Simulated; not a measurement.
How the width of the whole s-p valence band of rock-salt MgSe moves with the method

No measured width is given for comparison.

```
level (code)                   value (eV)  cell (Å³/atom)
-----------------------------  ----------  --------------
LDA                        12.97           20.35
PBE                        12.92           20.35
PBEsol                     12.95           20.35
RPBE                       12.89           20.35
r²SCAN+rVV10                 ___           20.28
B3LYP (VWN-RPA form)       13.93           20.35
HSE06                        ___           20.35
r²SCAN0                      ___           20.35
Hartree–Fock               17.75           20.35
```

Q: Fill in the missing entries.

A: 
- r²SCAN+rVV10, value (eV): 13.39
- HSE06, value (eV): 14.13
- r²SCAN0, value (eV): 14.49

Widths are read from band energies on the run's k points.  Values are at the measured cell; r²SCAN+rVV10 at the level's own relaxed cell. Cutoffs and k meshes differ between the levels. The program's density-functional and Hartree–Fock values are scalar-relativistic unless marked +SOC, with PAW data made under PBE.
